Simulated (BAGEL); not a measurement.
**C3H8S (2-propanethiol) at 6 levels**

Aim: a comparison of 6 runs (HF/STO-3G, HF/def2-SVP, HF/pcseg-1, HF/aug-cc-pVDZ, B3LYP/6-31G*) of C3H8S (2-propanethiol). 

The results are computed with BAGEL 1.2.2.

3 further runs of the same task are left out: 2 that didn't finish, 1 set aside as unsound or not needed.

## 1. The structure to begin with

The species is C3H8S (12 atoms), meant as a singlet with charge 0. As SMILES, `CC(C)S`. The shape is that of a PBE0-D4/def2-TZVP optimisation. This is one conformer, not always the lowest.

Bond lengths: C1–C2 1.518 Å, C2–C3 1.518 Å, C2–S4 1.822 Å, C1–H5 1.090 Å, C1–H6 1.094 Å, C1–H7 1.094 Å, C2–H8 1.095 Å, C3–H9 1.095 Å, C3–H10 1.094 Å, C3–H11 1.090 Å, S4–H12 1.344 Å. Some angles: C1–C2–C3 112.3°, C1–C2–S4 111.9°, C3–C2–S4 111.9°, C1–C2–H8 109.0°, C3–C2–H8 109.0°, S4–C2–H8 102.2°, C2–C1–H5 111.4°, C2–C1–H6 110.6°, C2–C1–H7 110.4°, C2–C3–H9 110.4°.

## 2. A single-point energy at HF/STO-3G (run 1)

File calc.json:

```json
{ "bagel": [

{
  "title": "molecule",
  "basis": "sto-3g",
  "df_basis": "qzvpp-jkfit",
  "geometry": [
    { "atom": "C", "xyz": [ -1.35720130,  1.70698961, -1.21981821 ] },
    { "atom": "C", "xyz": [  0.43312523, -0.49435235, -0.80143285 ] },
    { "atom": "C", "xyz": [  1.88859229, -0.26286090,  1.65880159 ] },
    { "atom": "S", "xyz": [ -1.17862218, -3.52622895, -1.05881355 ] },
    { "atom": "H", "xyz": [ -2.35497670,  1.53200097, -3.01411317 ] },
    { "atom": "H", "xyz": [ -2.76674802,  1.79316112,  0.28931707 ] },
    { "atom": "H", "xyz": [ -0.31728502,  3.49467052, -1.21377109 ] },
    { "atom": "H", "xyz": [  1.77615358, -0.57920106, -2.37406293 ] },
    { "atom": "H", "xyz": [  2.96535823,  1.50271021,  1.69754098 ] },
    { "atom": "H", "xyz": [  0.59375195, -0.24623131,  3.26960414 ] },
    { "atom": "H", "xyz": [  3.19552688, -1.83624688,  1.90824544 ] },
    { "atom": "H", "xyz": [ -2.73197706, -3.18891284,  0.92256429 ] }
  ]
},
{ "title": "hf", "df": false },
{ "title": "print", "file": "orbitals.molden", "orbitals": true }

]}
```

Launch:

```console
BAGEL_NUM_THREADS=1 BAGEL calc.json > calc.out
```

The log of the run:

```text
* using 1 threads per process

  ===============================================================
  ===============================================================

  *** Geometry ***

  { "atom" : "C", "xyz" : [     -1.357201,      1.706990,     -1.219818 ] },
  { "atom" : "C", "xyz" : [      0.433125,     -0.494352,     -0.801433 ] },
  { "atom" : "C", "xyz" : [      1.888592,     -0.262861,      1.658802 ] },
[... 8 lines of this table left out ...]
  { "atom" : "H", "xyz" : [     -2.731977,     -3.188913,      0.922564 ] },

  Number of auxiliary basis functions:      497

  Since a DF basis is specified, we compute 2- and 3-index integrals:
    o Being stored without compression. Storage requirement is 0.004 GB

  Number of basis functions:       32
  Number of electrons      :       42

    * METHOD: MOLECULE                             0.26

  *** RHF ***

  === Nuclear Repulsion ===
   170.6345598382

      * DIIS with orbital gradients will be used.

  === RHF iteration (sto-3g) ===
      0       -509.80002379          0.02181440           0.18
      1       -510.03589194          0.00591710           0.18
      2       -510.05370550          0.00123930           0.18
[... 8 lines of this table left out ...]
     11       -510.05441437          0.00000000           0.13
    * SCF iteration converged.

    * Permanent dipole moment:
           (   -0.015152,    -0.337087,    -0.213503) a.u.

    * METHOD: HF                                   2.08

    * METHOD: PRINT                                0.00

  ===============================================================
```

It took 2.6 s on 1 thread of Intel Xeon Platinum 8259CL at 2.50GHz (Skylake/Cascade Lake), shared host.

## 3. A single-point energy at HF/def2-SVP (run 2)

File calc.json:

```json
{ "bagel" : [

{
  "title" : "molecule",
  "basis" : "svp",
  "df_basis" : "qzvpp-jkfit",
  "angstrom" : false,
  "geometry" : [
    { "atom" : "C", "xyz" : [ -1.35720130,  1.70698961, -1.21981821 ] },
    { "atom" : "C", "xyz" : [  0.43312523, -0.49435235, -0.80143285 ] },
    { "atom" : "C", "xyz" : [  1.88859229, -0.26286090,  1.65880159 ] },
    { "atom" : "S", "xyz" : [ -1.17862218, -3.52622895, -1.05881355 ] },
    { "atom" : "H", "xyz" : [ -2.35497670,  1.53200097, -3.01411317 ] },
    { "atom" : "H", "xyz" : [ -2.76674802,  1.79316112,  0.28931707 ] },
    { "atom" : "H", "xyz" : [ -0.31728502,  3.49467052, -1.21377109 ] },
    { "atom" : "H", "xyz" : [  1.77615358, -0.57920106, -2.37406293 ] },
    { "atom" : "H", "xyz" : [  2.96535823,  1.50271021,  1.69754098 ] },
    { "atom" : "H", "xyz" : [  0.59375195, -0.24623131,  3.26960414 ] },
    { "atom" : "H", "xyz" : [  3.19552688, -1.83624688,  1.90824544 ] },
    { "atom" : "H", "xyz" : [ -2.73197706, -3.18891284,  0.92256429 ] }
  ]
},
{
  "title" : "hf",
  "df" : false
},
{
  "title" : "print",
  "file" : "orbitals.molden",
  "orbitals" : true
}

]}
```

Launch:

```console
BAGEL_NUM_THREADS=1 BAGEL calc.json > calc.out
```

The log of the run:

```text
* using 1 threads per process

  ===============================================================
  ===============================================================

  *** Geometry ***

  { "atom" : "C", "xyz" : [     -1.357201,      1.706990,     -1.219818 ] },
  { "atom" : "C", "xyz" : [      0.433125,     -0.494352,     -0.801433 ] },
  { "atom" : "C", "xyz" : [      1.888592,     -0.262861,      1.658802 ] },
[... 8 lines of this table left out ...]
  { "atom" : "H", "xyz" : [     -2.731977,     -3.188913,      0.922564 ] },

  Number of auxiliary basis functions:      497

  Since a DF basis is specified, we compute 2- and 3-index integrals:
    o Being stored without compression. Storage requirement is 0.040 GB

  Number of basis functions:      100
  Number of electrons      :       42

    * METHOD: MOLECULE                             0.41

  *** RHF ***

  === Nuclear Repulsion ===
   170.6345598382

      * DIIS with orbital gradients will be used.

  === RHF iteration (svp) ===
      0       -498.82207867          0.04183186           1.43
      1       -511.64136223          0.06309694           1.43
      2       -515.10075844          0.02509695           1.41
[... 12 lines of this table left out ...]
     15       -515.58336780          0.00000000           0.99
    * SCF iteration converged.

    * Permanent dipole moment:
           (   -0.099832,    -0.598159,    -0.296605) a.u.

    * METHOD: HF                                  20.25

    * METHOD: PRINT                                0.02

  ===============================================================
```

Run time: 21 s. Hardware: 1 thread of Intel Xeon Platinum 8259CL at 2.50GHz (Skylake/Cascade Lake), shared host.

Runs 3 to 4 aren't shown in full; the table further down has their settings and results.

## 4. A single-point energy at B3LYP/6-31G(d) (density fitting with qzvpp-jkfit, spherical functions) (run 5)

File job.json:

```json
{ "bagel": [

{
  "title": "molecule",
  "basis": "6-31gs.json",
  "df_basis": "qzvpp-jkfit",
  "geometry": [
    { "atom": "C", "xyz": [    -1.35720130,     1.70698961,    -1.21981821 ] },
    { "atom": "C", "xyz": [     0.43312523,    -0.49435235,    -0.80143285 ] },
    { "atom": "C", "xyz": [     1.88859229,    -0.26286090,     1.65880159 ] },
    { "atom": "S", "xyz": [    -1.17862218,    -3.52622895,    -1.05881355 ] },
    { "atom": "H", "xyz": [    -2.35497670,     1.53200097,    -3.01411317 ] },
    { "atom": "H", "xyz": [    -2.76674802,     1.79316112,     0.28931707 ] },
    { "atom": "H", "xyz": [    -0.31728502,     3.49467052,    -1.21377109 ] },
    { "atom": "H", "xyz": [     1.77615358,    -0.57920106,    -2.37406293 ] },
    { "atom": "H", "xyz": [     2.96535823,     1.50271021,     1.69754098 ] },
    { "atom": "H", "xyz": [     0.59375195,    -0.24623131,     3.26960414 ] },
    { "atom": "H", "xyz": [     3.19552688,    -1.83624688,     1.90824544 ] },
    { "atom": "H", "xyz": [    -2.73197706,    -3.18891284,     0.92256429 ] }
  ]
},

{
  "title": "ks",
  "xc_func": "b3lyp"
},

{
  "title": "print",
  "file": "orbitals.molden",
  "orbitals": true
}

]}
```

The basis set 6-31G* is read from a file made from the Basis Set Exchange's data (not shown).

Launch:

```console
BAGEL_NUM_THREADS=1 BAGEL job.json > job.out
```

The log of the run:

```text
* using 1 threads per process

  ===============================================================
  ===============================================================

  *** Geometry ***

  { "atom" : "C", "xyz" : [     -1.357201,      1.706990,     -1.219818 ] },
  { "atom" : "C", "xyz" : [      0.433125,     -0.494352,     -0.801433 ] },
  { "atom" : "C", "xyz" : [      1.888592,     -0.262861,      1.658802 ] },
[... 8 lines of this table left out ...]
  { "atom" : "H", "xyz" : [     -2.731977,     -3.188913,      0.922564 ] },

  Number of auxiliary basis functions:      497

  Since a DF basis is specified, we compute 2- and 3-index integrals:
    o Being stored without compression. Storage requirement is 0.023 GB

  Number of basis functions:       76
  Number of electrons      :       42

    * METHOD: MOLECULE                             0.39

  *** Kohn-Sham DFT ***

    * Removing 23953 points whose weight is below 1.00e-10
    * Grid points: 154919

  === Nuclear Repulsion ===
   170.6345598382

       - DIIS with orbital gradients will be used.

  === KS iteration (b3lyp / 6-31gs.json) ===
      0       -452.13873633          0.14638037           0.72
      1       -325.96473827          0.18786602           0.60
      2       -435.17234146          0.10391225           0.65
[... 21 lines of this table left out ...]
     24       -517.32324370          0.00000001           0.60
    * SCF iteration converged.

    * Permanent dipole moment:
           (   -0.114447,    -0.629437,    -0.301588) a.u.

    * METHOD: KS                                  16.84

    * METHOD: PRINT                                0.01

  ===============================================================
```

Wall time 18 s (1 thread of Intel Xeon Platinum 8259CL at 2.50GHz (Skylake/Cascade Lake), shared host); peak memory 0.55 GiB.

## 5. Energy and forces at B3LYP/6-31G(d) (density fitting with qzvpp-jkfit, Cartesian functions) (run 6)

File job.json:

```json
{ "bagel" : [

{
  "title" : "molecule",
  "basis" : "6-31gs.json",
  "df_basis" : "qzvpp-jkfit",
  "angstrom" : false,
  "cartesian" : true,
  "geometry" : [
    { "atom" : "C", "xyz" : [ -1.35720130,  1.70698961, -1.21981821 ] },
    { "atom" : "C", "xyz" : [  0.43312523, -0.49435235, -0.80143285 ] },
    { "atom" : "C", "xyz" : [  1.88859229, -0.26286090,  1.65880159 ] },
    { "atom" : "S", "xyz" : [ -1.17862218, -3.52622895, -1.05881355 ] },
    { "atom" : "H", "xyz" : [ -2.35497670,  1.53200097, -3.01411317 ] },
    { "atom" : "H", "xyz" : [ -2.76674802,  1.79316112,  0.28931707 ] },
    { "atom" : "H", "xyz" : [ -0.31728502,  3.49467052, -1.21377109 ] },
    { "atom" : "H", "xyz" : [  1.77615358, -0.57920106, -2.37406293 ] },
    { "atom" : "H", "xyz" : [  2.96535823,  1.50271021,  1.69754098 ] },
    { "atom" : "H", "xyz" : [  0.59375195, -0.24623131,  3.26960414 ] },
    { "atom" : "H", "xyz" : [  3.19552688, -1.83624688,  1.90824544 ] },
    { "atom" : "H", "xyz" : [ -2.73197706, -3.18891284,  0.92256429 ] }
  ]
},
{
  "title" : "force",
  "method" : [
    { "title" : "ks", "xc_func" : "b3lyp" }
  ]
}

]}
```

The basis set 6-31G* is read from a file made from the Basis Set Exchange's data (not shown).

Launch:

```console
BAGEL_NUM_THREADS=1 BAGEL job.json > job.out
```

The log of the run:

```text
* using 1 threads per process

  ===============================================================
  ===============================================================

  Cartesian basis functions are used
  *** Geometry ***

[... 20 lines left out ...]
    * Removing 23953 points whose weight is below 1.00e-10
[... 13 lines left out ...]
    * SCF iteration converged.
[... 1 line left out ...]
    * Permanent dipole moment:
[... 54 lines left out ...]
    * METHOD: FORCE                               29.35

  ===============================================================
```

Run time: 30 s. Hardware: 1 thread of Intel Xeon Platinum 8259CL at 2.50GHz (Skylake/Cascade Lake), shared host; peak memory 1.4 GiB.

## 6. The series

| run | level | integral approximation | Cartesian functions | energy (Eh) | dipole moment (D) | HOMO energy (eV) | LUMO energy (eV) | wall time |
| --- | --- | --- | --- | --- | --- | --- | --- | --- |
| 1 | HF/STO-3G | none | no | -510.054414 | 1.01 | -6.95 | 12.03 | 2.6 s |
| 2 | HF/def2-SVP | none | no | -515.583368 | 1.72 | -9.54 | 4.36 | 21 s |
| 3 | HF/pcseg-1 | none | no | -515.730353 | 1.92 | -9.68 | 3.76 | 25 s |
| 4 | HF/aug-cc-pVDZ (density fitting with qzvpp-jkfit) | qzvpp-jkfit | no | -515.809985 | 1.85 | -9.61 | 0.97 | 4.5 s |
| 5 | B3LYP/6-31G* (density fitting with qzvpp-jkfit, spherical functions) | qzvpp-jkfit | no | -517.323244 | 1.80 | -6.33 | 0.84 | 18 s |
| 6 | B3LYP/6-31G* (density fitting with qzvpp-jkfit, Cartesian functions) | qzvpp-jkfit | yes | -517.328153 | 1.80 | – | – | 30 s |

## 7. Results

```
                       quantity          value
            run 6: total energy  -517.32815 Eh
           run 6: dipole moment         1.80 D
run 6: largest force on an atom     0.650 eV/Å
```

**Reading.** The dipole moment (its size) runs from 1.01 D (HF/STO-3G) to 1.92 D (HF/pcseg-1). Over runs 1, 2, 3, 4, 5 the HOMO–LUMO gap runs from 7.17 eV (B3LYP/6-31G*) to 18.97 eV (HF/STO-3G). The two ends differ in method and basis. In run 1 the basis is minimal, so the values are rough. All runs together took 1.7 min, the longest 30 s.
